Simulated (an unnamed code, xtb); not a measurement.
# Ligand exchange: HF + SiH3(CH3) → SiH3F + CH4

Species: HF (hydrogen fluoride), singlet; SiH3(CH3), singlet; SiH3F `F[SiH3]`, singlet; CH4 (methane) `C`, singlet. The partners trade H for SiH3: F–H and C–SiH3 bonds give way to F–SiH3 and C–H.

Shapes, held fixed at every level: PBE0-D4/def2-TZVP. Programs: unnamed code, xtb 6.7.1. The zero-point and thermal change to 298 K, harmonic and unscaled (PBE0-D4/def2-TZVP), is +3.3 kJ/mol.

| level | kind | ΔH(298 K) (kJ/mol) | less CCSD(T)/CBS estimate | core time (sum over the molecules) |
| --- | --- | --- | --- | --- |
| GFN2-xTB | semi-empirical | -234.3 | -104.6 | – |
| HF/def2-TZVPP | Hartree–Fock | -153.8 | -24.1 | – |
| PBE-D4/def2-TZVPP | GGA | -120.0 | +9.7 | 4.9 s |
| BHLYP-D4/def2-TZVPP | global hybrid | -140.9 | -11.2 | 4.8 s |
| wB97X-V/def2-TZVPP | range-separated hybrid | -132.9 | -3.2 | 13 s |
| B2PLYP/def2-TZVPP | double hybrid | -139.0 | -9.3 | 7.3 s |
| CCSD/def2-TZVPP | coupled cluster or CI | -132.8 | -3.1 | – |
| CCSD(T)/CBS estimate | coupled cluster or CI | -129.7 | 0.0 | 72 s |

The highest level, CCSD(T)/CBS estimate, gives ΔH(298 K) = -129.7 kJ/mol; the levels span -234.3 to -120.0. GFN2-xTB strays far from the other rows. The column of differences is taken from that level and isn't an error. No measured value is set beside it here. The CBS estimate extrapolates MP2 from def2-TZVPP and def2-QZVPP and adds CCSD(T) − MP2 in the triple-zeta set, cores frozen. Core time is wall time times threads, on shared x86 and Arm servers, and rough.

Time and hardware: runs on 1 to 4 threads of various AMD EPYC, Arm Neoverse and Intel Xeon processors (where recorded). Among them: PBE0-D4/def2-TZVP vibrational analysis in the unnamed code (4 runs, 2 to 8 atoms), 1.2 to 18 s each on 2 to 4 threads. Each time covers all that its run computed. Some hosts were shared, and the unnamed code was a development build.
